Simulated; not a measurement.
One start relaxed at several levels (unnamed code in def2-TZVP; correlated levels with the program's default frozen cores; r2SCANh unrestricted, CAM-B3LYP unrestricted, MP2 restricted, CCSD(T) restricted): chloromethane, multiplicity 1.

```xyz
5

C     -0.1923     0.0049     0.0056
Cl     1.6229     0.0856     0.0362
H     -0.4182    -0.6547    -0.8580
H     -0.4964    -0.4156     0.9633
H     -0.5160     0.9799    -0.1470
```
Charge 0, spin multiplicity 1.

MP2 started from a stationary point reached with r2SCANh/def2-TZVP; CCSD(T) started from a stationary point reached with r2SCANh/def2-TZVP. Bonds are judged by distance (1.2 times the sum of covalent radii, 1.32 for bridging hydrogen, 1.5 where pieces are held stiffly; atoms across a flat four-ring of two O, N, S or halogen bridges, and doubly bridged s-block atoms, are not joined).

```csv
level,first stationary point,lowering from it (kcal/mol),final structure,point group,C–Cl bonds (Å),C–H bonds (Å),lowest mode (cm⁻¹),"rough cost (core-s, shared machine)"
r2SCANh,minimum,0.0,same bonds,C3v,1.780,1.085,740,70
CAM-B3LYP,minimum,0.0,same bonds,C3v,1.780,1.085,747,70
MP2,minimum,0.0,same bonds,C3v,1.777,1.086,766,40 (from a pre-relaxed start)
CCSD(T),minimum,0.0,same bonds,C3v,1.788,1.089,741,400 (from a pre-relaxed start)
```

No other multiplicity that converged ends lower.
r2SCANh, CAM-B3LYP: At the end point <S²> = 0.00.
